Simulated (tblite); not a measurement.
Species: C4H6NO (doublet state).
Geometry (GFN2-xTB, Å), atoms numbered from 1 in this order:
```
atom  x, y, z in Å
C1    -0.6183    1.0408    0.7870
C2    -0.5293   -0.1285    0.0595
C3    -1.7637   -0.9600   -0.0554
O4    -2.7685   -0.7928    0.5789
N5     0.4843   -0.5898   -0.6411
C6     1.7886   -0.0639   -0.5058
H7     0.1724    1.7691    0.8117
H8    -1.5522    1.2885    1.2596
H9    -1.6570   -1.7712   -0.7961
H10    2.4956   -0.8765   -0.6849
H11    1.9512    0.6748   -1.2999
H12    1.9978    0.4089    0.4604
```

Calculated harmonic vibrations of the isolated species, GFN2-xTB (tblite), most abundant isotopes, no scaling. Errors from tens to a few hundred cm⁻¹ against measured bands are possible. One conformer, not necessarily the lowest. Open shells enter through the occupations alone, without spin polarisation, and single modes of such species can be off by tens of per cent.

Harmonic wavenumbers (cm⁻¹): 78.4, 91.2, 210.3, 226.4, 304.6, 400.4, 438.4, 514.3, 610.6, 782.3, 895.7, 920.3, 944.2, 1016.5, 1127.3, 1140.6, 1296.6, 1321.7, 1358.7, 1407.4, 1432.3, 1448.7, 1479.7, 1773.5, 2814.6, 2905.1, 2917.4, 2980.6, 3113.9, 3155.1.

A = 9433, B = 2287, C = 1871 MHz; mass 84.045 u (most abundant isotopes); point group C1, symmetry number 1; spin multiplicity 2.

Q: What is the zero-point energy?

A: ½Σν̃ = 19553 cm⁻¹ = 55.91 kcal/mol.

Q: Give the ideal-gas entropy at 350 K and 1 bar in the rigid-rotor, harmonic-oscillator model (classical rotation).

A: Translation 40.02, rotation 26.96, vibration 19.83, spin (R ln 2) 1.38: S = 88.2 cal/(mol K).

Q: And Cp and H(350 K) − H(0)?

A: Cp = 28.97 cal/(mol K), of which vibrations give 21.02 (their classical limit is 30 R = 59.6); H(350 K) − H(0) = 6.51 kcal/mol without the zero-point energy, 3.73 from vibrations.

Q: Blend soft modes into free rotors: weight 1/[1 + (100 cm⁻¹/ν̃)⁴] for the oscillator and the rest for a rotor with moment μB/(μ + B), μ = h/(8π²ν), B = 10⁻⁴⁴ kg m². What vibrational entropy results?

A: 18.61 cal/(mol K) in place of 19.83, which changes −T·S at 350 K by +0.42 kcal/mol.

Q: What must be added to the electronic energy to get the Gibbs energy at 350 K and 1 bar?

A: ZPE + [H(350 K) − H(0)] − T·S = 55.91 + 6.51 − 30.86 = 31.56 kcal/mol.

Q: Which modes carry the vibrational entropy at 350 K?

A: 78.4 cm⁻¹: 4.25; 91.2 cm⁻¹: 3.95; 210.3 cm⁻¹: 2.34; 226.4 cm⁻¹: 2.20; 304.6 cm⁻¹: 1.67; 400.4 cm⁻¹: 1.21 cal/(mol K); the other 24 give 4.22 together.

Hindered rotation and anharmonicity are outside this model. Other conformers, if any are populated, would add a mixing term that is left out. The structure is chiral; the term R ln 2 for an equal mix with its mirror image is left out.

Run time: the GFN2-xTB harmonic vibrations run behind this (12 atoms in its input) took 0.23 s (wall time) on one thread of Arm Neoverse V1. The host was shared with other jobs.
